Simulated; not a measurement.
A structure relaxed at PBE0-D4/def2-TZVP, charge 0, multiplicity 1:

```xyz
17

C    -0.4723   -0.8532   -1.2266
C    -0.1071    0.0060   -0.0171
C    -0.8409   -0.5064    1.2213
C    -0.4929    1.4606   -0.2811
Si    1.7589   -0.0983    0.2788
H    -0.2129   -1.9042   -1.0712
H    -1.5518   -0.8039   -1.4127
H     0.0339   -0.5128   -2.1342
H    -0.6053    0.0885    2.1081
H    -0.5907   -1.5484    1.4395
H    -1.9252   -0.4529    1.0667
H     0.0121    1.8607   -1.1648
H    -0.2478    2.1061    0.5670
H    -1.5728    1.5393   -0.4542
H     2.1660   -1.5074    0.5402
H     2.5030    0.3951   -0.9138
H     2.1458    0.7314    1.4541
```

**Question.** Give its formula and SMILES.

**Answer.** C4H12Si, `CC(C)(C)[SiH3]`.

**Question.** Point group (tolerance 0.08 Å, 0.16 Å for H)?

**Answer.** C3v.

**Question.** Summarise the bond lengths by kind.

**Answer.** 3 × C–C 1.528 Å; 9 × C–H 1.094 to 1.097 Å; 1 × C–Si 1.892 Å; 3 × H–Si 1.490 Å.

Results of the Gaussian-basis code of the program.

Wall-clock time of a run on this molecule (17 atoms): PBE0-D4/def2-TZVP relaxation, 15 s. It ran on 4 threads of Intel Xeon 6975P-C. The host was shared, so the time is rough. The program was a development build.
